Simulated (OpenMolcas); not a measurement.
# C4H4O2 (SMILES O=C1C=CCO1): a chain of runs

We compute a single-point energy (HF/ANO-XS-VDZ), then the energy (CASSCF(6,6)/ANO-XS-VDZ), then a single-point energy (CASPT2(6,6)/ANO-XS-VDZ) of C4H4O2. 

Program for the calculation: OpenMolcas 26.06.

### Step 1. Starting point

The species is C4H4O2 (10 atoms), meant as a singlet with charge 0. As SMILES, `O=C1C=CCO1`. Geometry: relaxed at GFN2-xTB.

Bond lengths: O1–C2 1.197 Å, C2–C3 1.482 Å, C3–C4 1.328 Å, C4–C5 1.494 Å, C2–O6 1.358 Å, C5–O6 1.411 Å, C3–H7 1.072 Å, C4–H8 1.074 Å, C5–H9 1.096 Å, C5–H10 1.096 Å. Some angles: O1–C2–C3 129.2°, O1–C2–O6 123.2°, C3–C2–O6 107.6°, C2–C3–C4 108.1°, C3–C4–C5 108.9°, C4–C5–O6 105.1°, C2–O6–C5 110.3°, C2–C3–H7 122.3°, C4–C3–H7 129.5°, C3–C4–H8 129.1°.

### Step 2. A single-point energy at HF/ANO-XS-VDZ (DKH2) (run 1)

geom.xyz

```xyz
10

O     -2.240050    -1.171080     0.430040
C     -1.210290    -0.595090     0.231410
C      0.146340    -1.150060     0.010320
C      0.984040    -0.135380    -0.168910
C      0.219820     1.144630    -0.074260
O     -1.114050     0.758020     0.172630
H      0.341590    -2.203940     0.008790
H      2.041490    -0.154740    -0.354080
H      0.569690     1.781260     0.746620
H      0.261420     1.726380    -1.002560
```

step1.input

```
* C4H4O2 Hartree-Fock

&GATEWAY
 Coord
 geom.xyz
 Basis
 ANO-XS-VDZ
 Group
 NoSym

&SEWARD
 Relativistic
 R02E00

&SCF
 PrOrbitals
 0
```

On the command line:

```bash
$ export MOLCAS_MEM=1860
$ pymolcas step1.input > step1.log
```

Log, cut to the lines that bear on the results:

```text
--- Start Module: gateway ---
[...]
--- Stop Module: gateway /rc=_RC_ALL_IS_WELL_ ---
--- Start Module: seward ---
[...]
      Basis functions           62
--- Stop Module: seward /rc=_RC_ALL_IS_WELL_ ---
[...]
--- Start Module: scf ---
[...]
       Convergence after  12 Iterations
[...]
::    Total SCF energy                               -303.5293180771
[...]
      Total spin, S                                     0.0000000000
[...]
      Total electronic charge=   44.000000
      Total            charge=   -0.000000
[...]
      Dipole Moment (debye):
      Origin of the operator (angstrom)=   -0.5800   -0.1700    0.1073
                   X=  5.8352E+00               Y=  1.2023E+00               Z= -1.0632E+00           Total=  6.0519E+00
      Quadrupole Moment (debye*angstrom):
[...]
--- Stop Module: scf /rc=_RC_ALL_IS_WELL_ ---
[...]
```

Run time: 2.6 s. Hardware: 1 thread of Arm Neoverse V2, shared host; peak memory 0.4 GiB.

### Step 3. A single-point energy at CASSCF(6,6)/ANO-XS-VDZ (DKH2) (run 2)

geom.xyz is that of step 2.

step2.input

```
* C4H4O2 CASSCF
&GATEWAY
Coord=geom.xyz
Basis=ANO-XS-VDZ
Group=NoSym
&SEWARD
Relativistic=R02E00
&RASSCF
FileOrb=$CurrDir/step1.ScfOrb
Spin=1
Nactel=6 0 0
Inactive=19
Ras2=6
OrbListing=Nothing
OrbAppear=Compact
```

On the command line:

```bash
$ export MOLCAS_MEM=1860
$ pymolcas step2.input > step2.log
```

Log, cut to the lines that bear on the results:

```text
--- Start Module: gateway ---
[...]
--- Stop Module: gateway /rc=_RC_ALL_IS_WELL_ ---
--- Start Module: seward ---
[...]
      Basis functions           62
--- Stop Module: seward /rc=_RC_ALL_IS_WELL_ ---
[...]
--- Start Module: rasscf ---
[...]
      Number of active orbitals                  6
[...]
      Spin quantum number                      0.0
[...]
      Active orbitals                            6
[...]
      Number of CSFs                           175
[...]
      Number of root(s) required                 1
[...]
 ###    WARNING: Large orbital rotation.                                     ###
 ###############################################################################
      Molecular orbital  25 of symmetry 1 MO space 2  weight is    0.320683
[...]
      Convergence after 37 iterations
[...]
      printout of CI-coefficients larger than  0.05 for root  1
      energy=    -303.627755
      conf/sym  111111     Coeff  Weight
             1  222000  -0.95778 0.91734
            11  220200   0.17614 0.03102
            12  220ud0   0.05965 0.00356
            24  u2dud0  -0.10002 0.01000
            34  202002   0.06268 0.00393
            39  ud20ud   0.06198 0.00384
[...]
      Natural orbitals and occupation numbers for root  1
      sym 1:   1.942903   1.979076   1.908506   0.095272   0.053234   0.021008
      ************************************************************************************************************************
      *                                                    Final results                                                     *
[...]
::    RASSCF root number  1 Total energy:   -303.62775490
[...]
      Total electronic charge=   44.000000
      Total            charge=   -0.000000
[...]
      Dipole Moment (debye):
      Origin of the operator (angstrom)=   -0.5800   -0.1700    0.1073
                   X=  5.0249E+00               Y=  6.0962E-01               Z= -9.0231E-01           Total=  5.1415E+00
      Quadrupole Moment (debye*angstrom):
[...]
--- Stop Module: rasscf /rc=_RC_ALL_IS_WELL_ ---
[...]
```

It took 5.7 s on 1 thread of Arm Neoverse V2, shared host; peak memory 0.4 GiB.

### Step 4. The energy at CASPT2(6,6)/ANO-XS-VDZ (DKH2, ipea shift 0.25 Eh, pt2 variant SS) (run 3)

geom.xyz is that of step 3.

step3.inp

```
>>> EXPORT MOLCAS_PRINT=2

&gateway
  coord = geom.xyz
  basis = ANO-XS-VDZ
  group = NoSym

&seward
  relativistic = R02E00

&rasscf
  fileorb = $CurrDir/step2.RasOrb
  spin = 1
  nactel = 6 0 0
  inactive = 19
  ras2 = 6
  orblisting = Nothing
  orbappear = Compact

&caspt2
  imaginary = 0.2
```

On the command line:

```bash
$ export MOLCAS_MEM=1860
$ pymolcas step3.inp > step3.log
```

Log, cut to the lines that bear on the results:

```text
--- Start Module: gateway ---
[...]
--- Stop Module: gateway /rc=_RC_ALL_IS_WELL_ ---
[...]
      Basis functions           62
[...]
--- Start Module: rasscf ---
[...]
      Number of active orbitals                  6
[...]
      Spin quantum number                      0.0
[...]
      Active orbitals                            6
[...]
      Number of CSFs                           175
[...]
      Number of root(s) required                 1
[...]
      Convergence after  4 iterations
[...]
      printout of CI-coefficients larger than  0.05 for root  1
      energy=    -303.627755
      conf/sym  111111     Coeff  Weight
             1  222000  -0.95778 0.91734
            11  220200   0.17614 0.03102
            12  220ud0   0.05965 0.00356
            24  u2dud0  -0.10002 0.01000
            34  202002   0.06268 0.00393
            39  ud20ud   0.06198 0.00384
[...]
      Natural orbitals and occupation numbers for root  1
      sym 1:   1.942904   1.979076   1.908506   0.095272   0.053234   0.021008
      ************************************************************************************************************************
      *                                                    Final results                                                     *
[...]
::    RASSCF root number  1 Total energy:   -303.62775490
[...]
      Total electronic charge=   44.000000
      Total            charge=   -0.000000
[...]
      Dipole Moment (debye):
      Origin of the operator (angstrom)=   -0.5800   -0.1700    0.1073
                   X=  5.0249E+00               Y=  6.0960E-01               Z= -9.0231E-01           Total=  5.1415E+00
      Quadrupole Moment (debye*angstrom):
[...]
--- Stop Module: rasscf /rc=_RC_ALL_IS_WELL_ ---
[...]
--- Start Module: caspt2 ---
[...]
      E2 (Variational):          -0.4666274777
      Total energy:            -304.0943823734
[...]
      Reference weight:           0.85849
[...]
::    CASPT2 Root  1     Total energy:   -304.09438237
[...]
--- Stop Module: caspt2 /rc=_RC_ALL_IS_WELL_ ---
[...]
```

Run time: 3.6 s. Hardware: 1 thread of Arm Neoverse V2, shared host; peak memory 0.4 GiB.

### Step 5. Results

```
                                                     quantity          value
                           run 1, HF/ANO-XS-VDZ: total energy  -303.52932 Eh
                          run 1, HF/ANO-XS-VDZ: dipole moment         6.05 D
                            run 1, HF/ANO-XS-VDZ: HOMO energy      -11.02 eV
                            run 1, HF/ANO-XS-VDZ: LUMO energy        2.32 eV
                          run 1, HF/ANO-XS-VDZ: HOMO–LUMO gap       13.34 eV
                  run 2, CASSCF(6,6)/ANO-XS-VDZ: total energy  -303.62775 Eh
run 2, CASSCF(6,6)/ANO-XS-VDZ: dipole moment (CASSCF density)         5.14 D
                  run 3, CASPT2(6,6)/ANO-XS-VDZ: total energy  -304.09438 Eh
run 3, CASPT2(6,6)/ANO-XS-VDZ: dipole moment (CASSCF density)         5.14 D
```

In words: Mulliken charges (run 1, HF/ANO-XS-VDZ) run from -0.56 on O6 to +0.55 on C2; they depend strongly on the basis. Mulliken charges (run 3, CASPT2(6,6)/ANO-XS-VDZ) of the CASSCF density run from -0.57 on O6 to +0.51 on C2.
